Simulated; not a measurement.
## hcp Mg: surface energy of the (0001) face by level of theory

No measured value is used here.

```tsv
level (code)	value (J/m²)
LDA	0.63
PBE	0.54
PBEsol	0.61
r²SCAN	0.60
HSE06	0.59
```

Computed faces are unreconstructed. The HSE06 slab has four atomic layers and the others six, so small differences between HSE06 and the other levels may come from slab thickness. HSE06: exact exchange on metals is sensitive to the k mesh and can open a false gap. HSE06: the run warned that the count of filled bands differs between k points. Values are at the level's own equilibrium cell; HSE06 at the r²SCAN cell. The program's density-functional and Hartree–Fock values are scalar-relativistic unless marked +SOC, with PAW data made under PBE.

The program is a first-principles code.
